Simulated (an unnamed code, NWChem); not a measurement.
**From the unnamed code to NWChem**

This unnamed-code job computes C2HF3 (trifluoroethylene):

run.yaml:
```yaml
crystal:
  periodic: [false, false, false]
  atoms:
    - symbol: F
      position_ang: [-0.886000, -0.775600, 1.311900]
    - symbol: C
      position_ang: [-0.353300, 0.181600, 0.553600]
    - symbol: C
      position_ang: [0.342700, -0.121300, -0.526600]
    - symbol: F
      position_ang: [0.577800, -1.334100, -0.955300]
    - symbol: F
      position_ang: [0.885500, 0.787000, -1.303100]
    - symbol: H
      position_ang: [-0.524600, 1.198400, 0.873400]
basis:
  gaussian:
    orbitals: def2-SVPD
hamiltonian:
  xc: {name: B3LYP}
accuracy: high
output: {orbitals: {seedname: orbitals}}
```

```bash
$ dft run run.yaml --threads 1 --pin off --max-ram 3480MiB --events-out events.jsonl --progress --plain --runs-dir runs
```

The shape is that of a PBE0-D4/def2-TZVP optimisation.

It gives a total energy of -376.027697 Eh.

Q: How is this level of theory, on these atoms, set up in NWChem 7.3.0 as an ASE script, asking for the gradient?

A: This input was run:

c2hf3.xyz:
```
6

F     -0.886000    -0.775600     1.311900
C     -0.353300     0.181600     0.553600
C      0.342700    -0.121300    -0.526600
F      0.577800    -1.334100    -0.955300
F      0.885500     0.787000    -1.303100
H     -0.524600     1.198400     0.873400
```

run.py:
```python
from ase.io import read
from ase.calculators.nwchem import NWChem

system = read('c2hf3.xyz')

calc = NWChem(
    label='c2hf3',
    theory='dft',
    memory='2200 mb',
    basis='def2-SVPD',
    basispar='spherical bse',
    dft={'xc': 'b3lyp', 'mult': '1', 'grid': 'fine', 'convergence': 'energy 1e-08', 'iterations': '100', 'mulliken': None},
)
system.calc = calc

forces = system.get_forces()
print("Total energy (eV):", round(system.get_potential_energy(), 6))
print("forces (eV/A):")
for s, f in zip(system.symbols, forces):
    print(f"{s:2s} {f[0]:10.5f} {f[1]:10.5f} {f[2]:10.5f}")
print("dipole (e A):", system.get_dipole_moment().round(4))
```

```bash
$ export ASE_NWCHEM_COMMAND="nwchem PREFIX.nwi > PREFIX.nwo"
$ python run.py
```

Its energy is -376.027697 Eh, 0.000 mEh from the first.

Wall times with 6 atoms in the input: unnamed code, 9.3 s on one thread of Arm Neoverse V1. The hosts were shared with other jobs. The unnamed code was a development build.
